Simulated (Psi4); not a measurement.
# C4H8Cl2 (1,2-dichlorobutane): BLYP/6-31G(d) (spherical functions)

Aim: the vertical singlet–triplet gap of C4H8Cl2 (1,2-dichlorobutane) at BLYP/6-31G* (spherical functions), from 2 runs. 

The calculation is run with Psi4 1.11.

2 further runs of the same task are left out: 2 set aside as unsound or not needed. Runs told in other sessions of the task aren't counted.

## 1. The system as given

C4H8Cl2: 14 atoms, total charge 0, spin state singlet. SMILES: `CCC(Cl)CCl`. The coordinates come from a PBE0-D4/def2-TZVP relaxation. This is one conformer, not always the lowest.

Bond lengths: C1–C2 1.517 Å, C2–C3 1.513 Å, C3–Cl4 1.800 Å, C3–C5 1.514 Å, C5–Cl6 1.784 Å, C1–H7 1.091 Å, C1–H8 1.093 Å, C1–H9 1.091 Å, C2–H10 1.095 Å, C2–H11 1.095 Å, C3–H12 1.092 Å, C5–H13 1.088 Å, C5–H14 1.090 Å. Some angles: C1–C2–C3 113.9°, C2–C3–Cl4 110.5°, C2–C3–C5 114.2°, Cl4–C3–C5 105.9°, C3–C5–Cl6 110.8°, C1–C2–H10 110.6°, C1–C2–H11 109.9°, C3–C2–H10 108.5°, C3–C2–H11 106.8°, C2–C1–H7 110.7°.

## 2. Energy and forces at BLYP/6-31G(d) (spherical functions)

Contents of input.inp:

```
memory 2200 MB

molecule mol {
  0 1
  C     -1.929300     0.107450     0.342320
  C     -0.522780     0.571810     0.016290
  C      0.485400    -0.551970    -0.082940
  Cl     0.100560    -1.621490    -1.478900
  C      1.911460    -0.090770    -0.295280
  Cl     2.519050     0.775150     1.141160
  H     -2.605720     0.959520     0.429820
  H     -1.953380    -0.434840     1.291410
  H     -2.318500    -0.554400    -0.433290
  H     -0.510490     1.133660    -0.923430
  H     -0.163860     1.250510     0.796450
  H      0.435480    -1.196100     0.797050
  H      2.572600    -0.938890    -0.457600
  H      1.979500     0.590360    -1.143080
  symmetry c1
  no_reorient
  no_com
}

set basis 6-31G*
set puream true
set e_convergence 1e-09
set d_convergence 1e-08
set scf_type pk
set dft_radial_points 99
set dft_spherical_points 590

result = gradient('blyp')
print_variables()
```

The run is started by

```
$ psi4 -i input.inp -o input.out -n 1
```

input.out:

```text
[...]
  Running in c1 symmetry.
[...]
  Nuclear repulsion =  361.142680908790794
[...]
  Multiplicity = 1
[...]
  Nalpha       = 33
  Nbeta        = 33
[...]
    Number of basis functions: 108
[...]
   @RKS iter   1: -1076.98344580495859    7.89781e-02   8.85017e-03 ADIIS/DIIS
[...]
   @RKS iter  12: -1077.48850713564048   -1.79625e-11   9.50711e-09 DIIS
[...]
    Orbital Energies [Eh]
    ---------------------
    Doubly Occupied:
       1A   -100.723442     2A   -100.720515     3A     -9.987152
       4A     -9.981288     5A     -9.926665     6A     -9.909111
       7A     -9.168570     8A     -9.165547     9A     -7.002166
      10A     -6.998893    11A     -6.990854    12A     -6.990529
      13A     -6.987913    14A     -6.987712    15A     -0.809338
      16A     -0.765633    17A     -0.696565    18A     -0.640945
      19A     -0.575139    20A     -0.525276    21A     -0.436428
      22A     -0.418723    23A     -0.409958    24A     -0.387597
      25A     -0.362221    26A     -0.344132    27A     -0.320146
      28A     -0.314154    29A     -0.302369    30A     -0.267060
      31A     -0.254852    32A     -0.254103    33A     -0.250368
[...]
  @RKS Final Energy: -1077.48850713564048
   => Energetics <=
    Nuclear Repulsion Energy =            361.1426809087907941
    One-Electron Energy =               -2199.5883526881752914
    Two-Electron Energy =                 842.1236108837645133
    DFT Exchange-Correlation Energy =     -81.1664462400204485
    Empirical Dispersion Energy =           0.0000000000000000
    VV10 Nonlocal Energy =                  0.0000000000000000
    Total Energy =                      -1077.4885071356404751
[...]
 Multipole Moments:
 ------------------------------------------------------------------------------------
     Multipole            Electronic (a.u.)      Nuclear  (a.u.)        Total (a.u.)
 ------------------------------------------------------------------------------------
 L = 1.  Multiply by 2.5417464519 to convert [e a0] to [Debye]
 Dipole X            :        -78.9021942           78.6838117           -0.2183825
 Dipole Y            :         25.3965417          -25.2445490            0.1519927
 Dipole Z            :         10.4134094          -10.3971031            0.0163063
 Magnitude           :                                                    0.2665682
[...]
  -Total Gradient:
     Atom            X                  Y                   Z
    ------   -----------------  -----------------  -----------------
       1        0.005746851806     0.000624101382    -0.001191447135
       2        0.000408094363    -0.005776317994    -0.000191877290
       3       -0.000872778993    -0.000917009321    -0.008268959051
       4        0.004627597263     0.014588589477     0.017590351775
       5       -0.002713286119     0.003828701807     0.008806163506
       6       -0.009604175678    -0.010878576929    -0.017504070693
       7        0.004831046795    -0.005387946830    -0.000698520708
       8        0.000766894241     0.003545861234    -0.006164035547
       9        0.003092574208     0.003934640770     0.004414357507
      10        0.000063229803    -0.004094412728     0.005513194293
      11       -0.001332646527    -0.004431726697    -0.004452312118
      12        0.000111638200     0.003343949023    -0.005665734041
[...]
```

It took 39 s on 1 thread of INTEL XEON PLATINUM 8581C at 2.10GHz (Emerald Rapids), shared host; peak memory 0.99 GiB.

## 3. The triplet: the energy at UBLYP/6-31G(d) (spherical functions)

Contents of run.py:

```python
import psi4

psi4.set_memory('2200 MB')
psi4.set_num_threads(1)
psi4.core.set_output_file('output.dat', False)

geom = psi4.geometry("""
0 3
C     -1.929300     0.107450     0.342320
C     -0.522780     0.571810     0.016290
C      0.485400    -0.551970    -0.082940
Cl     0.100560    -1.621490    -1.478900
C      1.911460    -0.090770    -0.295280
Cl     2.519050     0.775150     1.141160
H     -2.605720     0.959520     0.429820
H     -1.953380    -0.434840     1.291410
H     -2.318500    -0.554400    -0.433290
H     -0.510490     1.133660    -0.923430
H     -0.163860     1.250510     0.796450
H      0.435480    -1.196100     0.797050
H      2.572600    -0.938890    -0.457600
H      1.979500     0.590360    -1.143080
units angstrom
symmetry c1
""")

psi4.set_options({
    'basis': '6-31G*',
    'reference': 'uks',
    'puream': True,
    'e_convergence': 1e-09,
    'd_convergence': 1e-08,
    'scf_type': 'pk',
    'dft_radial_points': 99,
    'dft_spherical_points': 590,
    'maxiter': 100,
})

e_tot, wfn = psi4.energy("BLYP", return_wfn=True)
psi4.oeprop(wfn, "MAYER_INDICES", "QUADRUPOLE", "WIBERG_LOWDIN_INDICES")
print('E =', round(e_tot, 9))
```

The run is started by

```
$ python run.py
```

output.dat:

```text
[...]
  Running in c1 symmetry.
[...]
  Nuclear repulsion =  361.142680908790794
[...]
  Multiplicity = 3
[...]
  Nalpha       = 34
  Nbeta        = 32
[...]
    Number of basis functions: 108
[...]
   @UKS iter   1: -1076.61495994362622    4.47464e-01   9.84500e-03 DIIS/ADIIS
[...]
   @UKS iter  20: -1077.26121013711895   -2.27374e-12   7.63744e-09 DIIS
[...]
   @S^2 Observed:                2.001669800E+00
[...]
    Orbital Energies [Eh]
    ---------------------
    Alpha Occupied:
       1A   -100.735946     2A   -100.733107     3A     -9.954822
       4A     -9.954475     5A     -9.928739     6A     -9.913310
       7A     -9.180231     8A     -9.177330     9A     -7.011542
      10A     -7.008448    11A     -7.008318    12A     -7.006151
      13A     -7.000827    14A     -6.997954    15A     -0.811928
      16A     -0.775799    17A     -0.701773    18A     -0.646071
      19A     -0.574561    20A     -0.521789    21A     -0.434761
      22A     -0.416284    23A     -0.411005    24A     -0.389820
      25A     -0.360774    26A     -0.344060    27A     -0.323629
      28A     -0.316702    29A     -0.304069    30A     -0.294178
      31A     -0.275043    32A     -0.263352    33A     -0.260808
      34A     -0.024918
[...]
  @UKS Final Energy: -1077.26121013711895
   => Energetics <=
    Nuclear Repulsion Energy =            361.1426809087907941
    One-Electron Energy =               -2199.3102468646357011
    Two-Electron Energy =                 842.0823365693285041
    DFT Exchange-Correlation Energy =     -81.1759807506024060
    Empirical Dispersion Energy =           0.0000000000000000
    VV10 Nonlocal Energy =                  0.0000000000000000
    Total Energy =                      -1077.2612101371189510
  UHF NO Occupations:
  HONO-2 :   32  A 1.9998215
  HONO-1 :   33  A 1.0000000
[...]
 Multipole Moments:
 ------------------------------------------------------------------------------------
     Multipole            Electronic (a.u.)      Nuclear  (a.u.)        Total (a.u.)
 ------------------------------------------------------------------------------------
 L = 1.  Multiply by 2.5417464519 to convert [e a0] to [Debye]
 Dipole X            :          8.5385545           -8.7774036           -0.2388491
 Dipole Y            :         -2.6384271            2.8090477            0.1706206
 Dipole Z            :         -1.1439625            1.1699109            0.0259484
 Magnitude           :                                                    0.2946754
 L = 2.  Multiply by 1.3450342976 to convert [e a0^2] to [Debye ang]
 Quadrupole XX       :       -596.1493891          558.5485319          -37.6008572
 Quadrupole XY       :       -109.7358875          107.6438657           -2.0920218
[...]
```

On the terminal:

```text
E = -1077.261210137
```

It took 61 s on 1 thread of INTEL XEON PLATINUM 8581C at 2.10GHz (Emerald Rapids), shared host; peak memory 0.99 GiB.

## 4. Results

Level: BLYP/6-31G* (spherical functions).

| quantity | value |
| --- | --- |
| singlet: total energy | -1077.48851 Eh |
| singlet: dipole moment | 0.68 D |
| singlet: HOMO energy | -6.81 eV |
| singlet: LUMO energy | -0.48 eV |
| singlet: HOMO–LUMO gap | 6.33 eV |
| singlet: largest force on an atom | 1.199 eV/Å |
| triplet: total energy | -1077.26121 Eh |
| triplet: dipole moment | 0.75 D |
| triplet: HOMO energy (highest over α and β) | -0.68 eV |
| triplet: ⟨S²⟩ | 2.002 |
| vertical energy of the triplet above the singlet | 6.185 eV |

At this shape the triplet lies 6.19 eV (597 kJ/mol) above the singlet. The largest force (singlet) is 1.20 eV/Å: the shape isn't a stationary point for this species at this level.
